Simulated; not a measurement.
Nudged elastic band run: CH3Cl2

Input file:

```yaml
crystal:
  periodic: [false, false, false]
  atoms:
    - { symbol: H, position_ang: [0.159976, 0.552844, -0.046491] }
    - { symbol: C, position_ang: [-0.123615, -0.450853, 0.296325] }
    - { symbol: Cl, position_ang: [1.082281, -1.613945, -0.33689] }
    - { symbol: Cl, position_ang: [-1.791842, -0.778139, -0.267441] }
    - { symbol: H, position_ang: [0.789997, 2.808379, -1.036718] }
    - { symbol: H, position_ang: [-0.116796, -0.518385, 1.391316] }
magnetization:
  spin_polarized: true
  initial_magnetization: 1
basis:
  gaussian: { orbitals: "6-31G*" }
hamiltonian:
  xc: pbe
neb:
  order_check: false
  images: 5
  f_tol: 0.2
  max_iterations: 60
  final_atoms:
    - { symbol: H, position_ang: [0.4917959, 1.73677666, -0.52228285] }
    - { symbol: C, position_ang: [-0.23075969, -0.82560006, 0.36585678] }
    - { symbol: Cl, position_ang: [1.0108536, -1.82268561, -0.28225641] }
    - { symbol: Cl, position_ang: [-1.84084206, -0.99326157, -0.21346035] }
    - { symbol: H, position_ang: [0.68581143, 2.42496251, -0.75552234] }
    - { symbol: H, position_ang: [-0.11685817, -0.52029092, 1.40776617] }
  initial_path:
    images:
      - { positions_ang: [[0.159976, 0.552844, -0.046491], [-0.123615, -0.450853, 0.296325], [1.082281, -1.613945, -0.33689], [-1.791842, -0.778139, -0.267441], [0.789997, 2.808379, -1.036718], [-0.116796, -0.518385, 1.391316]] }
      - { positions_ang: [[0.19515101, 0.67886225, -0.11493567], [-0.11342809, -0.41352791, 0.27146946], [1.08015041, -1.56854281, -0.35030914], [-1.76631795, -0.74057598, -0.28160906], [0.69739634, 2.47739646, -0.88719708], [-0.09295071, -0.43371102, 1.36268248]] }
      - { positions_ang: [[0.23032602, 0.8048805, -0.18338033], [-0.10324119, -0.37620281, 0.24661393], [1.07801983, -1.52314061, -0.36372828], [-1.74079391, -0.70301296, -0.29577712], [0.60479567, 2.14641392, -0.73767617], [-0.06910543, -0.34903704, 1.33404897]] }
      - { positions_ang: [[0.26550102, 0.93089875, -0.251825], [-0.09305428, -0.33887772, 0.22175839], [1.07588924, -1.47773842, -0.37714741], [-1.71526986, -0.66544993, -0.30994518], [0.51219501, 1.81543138, -0.58815525], [-0.04526014, -0.26436306, 1.30541545]] }
      - { positions_ang: [[0.34093265, 1.19952472, -0.34197762], [-0.13895608, -0.5011185, 0.26979119], [1.05421069, -1.59272082, -0.34551708], [-1.75712726, -0.77472048, -0.27778357], [0.57006715, 2.01860842, -0.64394428], [-0.06912615, -0.34967234, 1.33953236]] }
      - { positions_ang: [[0.41636427, 1.46815069, -0.43213023], [-0.18485788, -0.66335928, 0.31782399], [1.03253215, -1.70770322, -0.31388675], [-1.79898466, -0.88399102, -0.24562196], [0.62793929, 2.22178547, -0.69973331], [-0.09299216, -0.43498163, 1.37364926]] }
      - { positions_ang: [[0.4917959, 1.73677666, -0.52228285], [-0.23075969, -0.82560006, 0.36585678], [1.0108536, -1.82268561, -0.28225641], [-1.84084206, -0.99326157, -0.21346035], [0.68581143, 2.42496251, -0.75552234], [-0.11685817, -0.52029092, 1.40776617]] }
```

Run as:

```bash
$ dft run input.yaml --threads 2 --pin off --max-ram 3072MiB --backend cpu --events-out ev --progress --plain --runs-dir out
```

Output, in part (warnings, iteration lines, the closing report on the highest movable image, with atoms numbered from 0):

```
NEB end point (image 0): max|allowed force component| = 1.175e-2 eV/Å (the criterion of neb.relax_end_points is 4.000e-2)
NEB end point (image 6): max|allowed force component| = 7.375e-3 eV/Å (the criterion of neb.relax_end_points is 4.000e-2)
NEB iter   1: max|band force component| = 2.869e0 eV/Å  barrier→ = 0.4079 eV  barrier← = 0.6565 eV  Δτ_max = 0.2000 Å  (194 SCF iters)
NEB iter   2: max|band force component| = 1.452e0 eV/Å  barrier→ = 0.2250 eV  barrier← = 0.4735 eV  Δτ_max = 0.1328 Å  (151 SCF iters)
NEB iter   3: max|band force component| = 5.178e-1 eV/Å  barrier→ = 0.1649 eV  barrier← = 0.4135 eV  Δτ_max = 0.0408 Å  (150 SCF iters)
NEB iter   4: max|band force component| = 6.431e-1 eV/Å  barrier→ = 0.1495 eV  barrier← = 0.3981 eV  CI = image 3  Δτ_max = 0.1661 Å  (152 SCF iters)
NEB iter   5: max|band force component| = 5.523e-1 eV/Å  barrier→ = 0.2329 eV  barrier← = 0.4814 eV  CI = image 3  Δτ_max = 0.0641 Å  (151 SCF iters)
NEB iter   6: max|band force component| = 5.394e-1 eV/Å  barrier→ = 0.2018 eV  barrier← = 0.4503 eV  CI = image 3  Δτ_max = 0.0545 Å  (136 SCF iters)
NEB iter   7: max|band force component| = 2.087e-1 eV/Å  barrier→ = 0.2038 eV  barrier← = 0.4523 eV  CI = image 3  Δτ_max = 0.0345 Å  (130 SCF iters)
NEB iter   8: max|band force component| = 6.154e-2 eV/Å  barrier→ = 0.2040 eV  barrier← = 0.4525 eV  CI = image 3  Δτ_max = 0.0000 Å  (278 SCF iters)
Total energy: -26115.50314376 eV, -959.7270388095 hartree
Atom 0 at     0.240104     0.845970    -0.237656 Å, force     0.001608     0.006147    -0.010423 eV/Å
Atom 1 at    -0.084215    -0.306549     0.203185 Å, force    -0.015434    -0.052866    -0.013511 eV/Å
Atom 2 at     1.121286    -1.456061    -0.382928 Å, force    -0.016390     0.004716     0.004424 eV/Å
Atom 3 at    -1.742597    -0.623761    -0.313774 Å, force     0.016516    -0.004815     0.003758 eV/Å
Atom 4 at     0.501273     1.771470    -0.565730 Å, force     0.015100     0.053616    -0.017250 eV/Å
Atom 5 at    -0.035851    -0.231168     1.297004 Å, force    -0.001400    -0.006798     0.033002 eV/Å
Dipole moment:     0.035151     0.101835     0.230794 e Å
```

The run converged. The threshold of 0.2 eV/Å is loose, so the images may lie well off the minimum-energy path. Another band between the same ends (5 images) ends at a top of the same energy, where a vibrational analysis finds 1 clearly imaginary mode.

Final band (atoms are numbered from 1 in the order of the input):

```json
{"image": "0", "path coordinate (Å)": "0.00", "energy (kJ/mol)": "0.0", "H1–C2 (Å)": "1.10", "H1–H5 (Å)": "2.54"}
{"image": "1", "path coordinate (Å)": "0.44", "energy (kJ/mol)": "1.0", "H1–C2 (Å)": "1.10", "H1–H5 (Å)": "2.06"}
{"image": "2", "path coordinate (Å)": "0.88", "energy (kJ/mol)": "7.0", "H1–C2 (Å)": "1.11", "H1–H5 (Å)": "1.58"}
{"image": "3", "path coordinate (Å)": "1.32", "energy (kJ/mol)": "19.7", "H1–C2 (Å)": "1.28", "H1–H5 (Å)": "1.02"}
{"image": "4", "path coordinate (Å)": "1.82", "energy (kJ/mol)": "-12.0", "H1–C2 (Å)": "1.92", "H1–H5 (Å)": "0.77"}
{"image": "5", "path coordinate (Å)": "2.33", "energy (kJ/mol)": "-22.3", "H1–C2 (Å)": "2.38", "H1–H5 (Å)": "0.75"}
{"image": "6", "path coordinate (Å)": "2.83", "energy (kJ/mol)": "-24.0", "H1–C2 (Å)": "2.81", "H1–H5 (Å)": "0.75"}
```

Run time: 30 s on 2 threads of AMD EPYC 9R14 (Zen 4), with other jobs on the host, peak memory 0.14 GiB.
